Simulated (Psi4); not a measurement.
**C3H2N (SMILES C#CC=[N]): UPBE0/cc-pVTZ (sweep point 2)**

Aim: the energy change on altering one bond length of C3H2N at UPBE0/cc-pVTZ (sweep point 2), from 2 runs. 

Program for the calculation: Psi4 1.11.

### 1 Starting point

C3H2N has 6 atoms, charge 0, and is taken as a doublet. SMILES: `C#CC=[N]`. Geometry: relaxed at GFN2-xTB.

Bond lengths: C1–C2 1.200 Å, C2–C3 1.424 Å, C3–N4 1.226 Å, C1–H5 1.050 Å, C3–H6 1.105 Å. Angles: C1–C2–C3 179.0°, C2–C3–N4 128.6°, C2–C1–H5 179.3°, C2–C3–H6 111.3°, N4–C3–H6 120.1°.

### 2 The energy at UPBE0/cc-pVTZ (sweep point 2)

Input file c3h2n.inp:

```
memory 1.6 GB

molecule {
  0 2
  C      1.037570    -0.555660    -0.979260
  C      0.219620    -0.118800    -0.217820
  C     -0.744390     0.382350     0.702250
  N     -1.463420    -0.243910     1.472710
  H      1.746480    -0.949390    -1.646080
  H     -0.795850     1.485420     0.668190
  symmetry c1
}

set {
  basis                cc-pVTZ
  reference            uks
  puream               true
  scf_type             pk
  dft_radial_points    99
  dft_spherical_points 590
  maxiter              150
}

energy('pbe0')
```

Command:

```console
$ psi4 c3h2n.inp c3h2n.out -n 1
```

c3h2n.out (excerpt; [...] marks lines left out):

```text
[...]
  Running in c1 symmetry.
[...]
  Nuclear repulsion =   83.731757509913436
[...]
  Multiplicity = 2
[...]
  Nalpha       = 14
  Nbeta        = 13
[...]
    Number of basis functions: 148
[...]
   @UKS iter   1:  -169.77105535831873   -5.72588e-01   4.27884e-03 DIIS/ADIIS
[...]
   @UKS iter  11:  -169.97070520404139   -4.45133e-07   8.85908e-07 DIIS
[...]
   @S^2 Observed:                7.655776941E-01
[...]
    Orbital Energies [Eh]
    ---------------------
    Alpha Occupied:
       1A    -14.432051     2A    -10.298910     3A    -10.263509
       4A    -10.255103     5A     -0.978319     6A     -0.812053
       7A     -0.687535     8A     -0.573177     9A     -0.538477
      10A     -0.422779    11A     -0.413287    12A     -0.324000
      13A     -0.315895    14A     -0.302937
    Alpha Virtual:
      15A     -0.057359    16A      0.016561    17A      0.064978
      18A      0.078170    19A      0.101915    20A      0.183298
      21A      0.197841    22A      0.252419    23A      0.280276
      24A      0.296826    25A      0.313446    26A      0.339359
[...]
  @UKS Final Energy:  -169.97070520404139
   => Energetics <=
    Nuclear Repulsion Energy =             83.7317575099134359
    One-Electron Energy =                -393.8202204760374912
    Two-Electron Energy =                 158.0270024336842880
    DFT Exchange-Correlation Energy =     -17.9092446716016482
    Empirical Dispersion Energy =           0.0000000000000000
    VV10 Nonlocal Energy =                  0.0000000000000000
    Total Energy =                       -169.9707052040413942
[...]
 Multipole Moments:
 ------------------------------------------------------------------------------------
     Multipole            Electronic (a.u.)      Nuclear  (a.u.)        Total (a.u.)
 ------------------------------------------------------------------------------------
 L = 1.  Multiply by 2.5417464519 to convert [e a0] to [Debye]
 Dipole X            :         -0.7388548            1.3769782            0.6381233
 Dipole Y            :         -0.3268406            0.7328428            0.4060022
 Dipole Z            :          0.7489382           -1.4140138           -0.6650757
 Magnitude           :                                                    1.0071568
[...]
```

It took 56 s on 1 thread of Intel Xeon Platinum 8488C (Sapphire Rapids), shared host; peak memory 1.2 GiB.

### 3 The distorted shape

Input file job.inp:

```
memory 1600 mb

molecule system {
  0 2
  C      1.181392    -0.430394    -1.133370
  C      0.363442     0.006466    -0.371930
  C     -0.600568     0.507616     0.548140
  N     -1.463420    -0.243910     1.472710
  H      1.890302    -0.824124    -1.800190
  H     -0.652028     1.610686     0.514080
  symmetry c1
}

set basis cc-pVTZ
set reference uks
set puream true
set scf_type pk
set dft_radial_points 99
set dft_spherical_points 590
set maxiter 150

E, wfn = energy('pbe0', return_wfn=True)
```

Command:

```console
$ psi4 -n 1 job.inp job.out
```

job.out (excerpt; [...] marks lines left out):

```text
[...]
  Running in c1 symmetry.
[...]
  Nuclear repulsion =   79.372093520894921
[...]
  Multiplicity = 2
[...]
  Nalpha       = 14
  Nbeta        = 13
[...]
    Number of basis functions: 148
[...]
   @UKS iter   1:  -169.73250568387579   -8.29214e-01   4.19694e-03 DIIS/ADIIS
[...]
   @UKS iter  15:  -169.93222180854244   -7.86228e-08   3.57254e-07 DIIS
[...]
   @S^2 Observed:                9.230297728E-01
[...]
    Orbital Energies [Eh]
    ---------------------
    Alpha Occupied:
       1A    -14.468401     2A    -10.323297     3A    -10.266402
       4A    -10.257251     5A     -0.898000     6A     -0.811082
       7A     -0.695451     8A     -0.571390     9A     -0.513945
      10A     -0.420676    11A     -0.380948    12A     -0.326660
      13A     -0.321060    14A     -0.311691
    Alpha Virtual:
      15A     -0.094485    16A      0.010109    17A      0.063334
      18A      0.076569    19A      0.089939    20A      0.176663
      21A      0.195910    22A      0.235424    23A      0.289828
      24A      0.290808    25A      0.302367    26A      0.339505
[...]
  @UKS Final Energy:  -169.93222180854244
   => Energetics <=
    Nuclear Repulsion Energy =             79.3720935208949214
    One-Electron Energy =                -385.2249189053251257
    Two-Electron Energy =                 153.7214561048396320
    DFT Exchange-Correlation Energy =     -17.8008525289518396
    Empirical Dispersion Energy =           0.0000000000000000
    VV10 Nonlocal Energy =                  0.0000000000000000
    Total Energy =                       -169.9322218085424367
[...]
 Multipole Moments:
 ------------------------------------------------------------------------------------
     Multipole            Electronic (a.u.)      Nuclear  (a.u.)        Total (a.u.)
 ------------------------------------------------------------------------------------
 L = 1.  Multiply by 2.5417464519 to convert [e a0] to [Debye]
 Dipole X            :         -0.7855081            1.4498733            0.6643652
 Dipole Y            :         -0.4174761            0.7963330            0.3788569
 Dipole Z            :          0.8035481           -1.4921234           -0.6885753
 Magnitude           :                                                    1.0291014
[...]
```

Run time: 78 s. Hardware: 1 thread of Intel Xeon Platinum 8488C (Sapphire Rapids), shared host; peak memory 1.2 GiB.

### 4 Outcome

Level: UPBE0/cc-pVTZ (sweep point 2).

```
                                                         quantity          value
                                        first shape: total energy  -169.97071 Eh
                                       first shape: dipole moment         2.56 D
                  first shape: HOMO energy (highest over α and β)       -8.24 eV
                   first shape: LUMO energy (lowest over α and β)       -2.60 eV
                                                first shape: ⟨S²⟩          0.766
                                    distorted shape: total energy  -169.93222 Eh
                                   distorted shape: dipole moment         2.62 D
              distorted shape: HOMO energy (highest over α and β)       -7.75 eV
               distorted shape: LUMO energy (lowest over α and β)       -2.57 eV
                                            distorted shape: ⟨S²⟩          0.923
energy change with the C3–N4 bond stretched from 1.226 to 1.471 Å       1.047 eV
```

**Reading.** With the C3–N4 bond stretched from 1.226 to 1.471 Å the energy rises by 1.05 eV (24 kcal/mol). The first shape isn't relaxed at this level, so the change isn't measured from a minimum. ⟨S²⟩ (distorted shape) is 0.92 where a pure doublet has 0.75: the reference is spin-contaminated.
